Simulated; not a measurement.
C5H8, SMILES `C#CCCC`. The species carries charge 0 and has multiplicity 1.

Cartesian coordinates in Å:
```
C -0.5272 -2.2759 -1.9123
C -0.2882 -1.2070 -1.4207
C -0.0013 0.0725 -0.7962
C 0.0167 0.0056 0.7312
C 0.3185 1.3552 1.3558
H -0.7387 -3.2207 -2.3537
H -0.7475 0.8059 -1.1227
H 0.9658 0.4395 -1.1589
H 0.7609 -0.7324 1.0437
H -0.9508 -0.3664 1.0799
H 0.3284 1.2934 2.4459
H 1.2944 1.7308 1.0357
H -0.4310 2.0996 1.0724
```

Problem. What are the harmonic wavenumbers in cm⁻¹ at PBE0-D4/def2-TZVP (finite differences of forces, unscaled)? (An estimate is asked.)

Solution. The program gave: 99, 159, 240, 345, 361, 516, 671, 678, 741, 871, 888, 989, 1072, 1119, 1120, 1256, 1299, 1322, 1382, 1407, 1464, 1485, 1490, 1500, 2239, 3035, 3044, 3061, 3066, 3095, 3120, 3126, 3484.

Problem. Is this a minimum?

Solution. Yes, all 33 modes are real.

Problem. Give the ideal-gas thermochemistry at 298.15 K and 1 bar (rigid rotor, harmonic oscillator; point group Cs, symmetry number 1).

Solution. Zero-point energy 297.5 kJ/mol; H(298) − E = 316.5 kJ/mol; entropy 320.2 J/(mol·K), of which translation 161.5, rotation 106.5, vibration 52.2; G(298) − E = 221.0 kJ/mol. Modes under 100 cm⁻¹ are hindered rotations or soft bends, so the harmonic entropy is rough.

Problem. Rotational constants (cm⁻¹)?

Solution. 0.7927, 0.07486, 0.07109.

Wall times of runs on this molecule (13 atoms): PBE0-D4/def2-TZVP relaxation, 19 s; PBE0-D4/def2-TZVP vibrational analysis, 2.6 min. They ran on 4 threads of Arm Neoverse V1. The hosts were shared with other jobs. The program was a development build.
